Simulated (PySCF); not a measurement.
Isomers of C5H6O.

All values: wB97X-D/def2-SVPD (PySCF) at PBE0-D3(BJ)/def2-SVP geometries, gas phase, one conformer each. Core orbitals are frozen in the response; Δα² is half the sum of the squared differences of the principal polarisabilities.

(1) Rank by polarisability anisotropy Δα, highest first.
A. `[CH2:1]=[CH:2][C:3](=[CH2:4])[CH:5]=[O:6]` with C1–C2–C3–C4 180°, C2–C3–C5–O6 -179°
B. `Cc1ccoc1`
C. `[CH:1]#[C:2]/[CH:3]=[CH:4]/[O:5][CH3:6]` with C3–C4–O5–C6 0°

(2) Rank by vertical ionisation energy (ΔSCF), lowest first.
A. `Cc1ccoc1`
B. `[CH2:1]=[CH:2][C:3](=[CH2:4])[CH:5]=[O:6]` with C1–C2–C3–C4 180°, C2–C3–C5–O6 -179°
C. `[CH:1]#[C:2]/[CH:3]=[CH:4]/[O:5][CH3:6]` with C3–C4–O5–C6 0°
D. `C1=COC=CC1` (4H-pyran)

(3) Rank by HOMO energy, highest first.
A. `[CH2:1]=[CH:2][C:3](=[CH2:4])[CH:5]=[O:6]` with C1–C2–C3–C4 180°, C2–C3–C5–O6 -179°
B. `Cc1ccoc1`
C. `[CH:1]#[C:2]/[CH:3]=[CH:4]/[O:5][CH3:6]` with C3–C4–O5–C6 0°
D. 4H-pyran, `C1=COC=CC1`

## Answers

(1) C (8.53 Å³), A (6.81 Å³), B (3.94 Å³).

(2) D (8.24 eV), C (8.42 eV), A (8.60 eV), B (9.31 eV).

(3) D (-7.93 eV), C (-8.15 eV), B (-8.33 eV), A (-9.08 eV).

All values together:

```
     SMILES  μ (D)  HOMO (eV)  LUMO (eV)  α (Å³)  Δα (Å³)  ΔSCF removal energy (eV)
 C1=COC=CC1   0.92      -7.93       1.85    8.77     3.87                      8.24
C=CC(=C)C=O   2.82      -9.08      -0.36    9.95     6.81                      9.31
   Cc1ccoc1   0.95      -8.33       2.12    8.84     3.94                      8.60
 C#C/C=C/OC   1.70      -8.15       1.38   10.20     8.53                      8.42
```

Conformers: `[CH2:1]=[CH:2][C:3](=[CH2:4])[CH:5]=[O:6]` with C1–C2–C3–C4 180°, C2–C3–C5–O6 -179°; `[CH:1]#[C:2]/[CH:3]=[CH:4]/[O:5][CH3:6]` with C3–C4–O5–C6 0°.

Run times: 4 timed runs behind this (TDDFT wB97X-D/def2-SVPD; inputs of 12 atoms) took 36 to 96 s of wall time each, on one thread (processor not recorded).
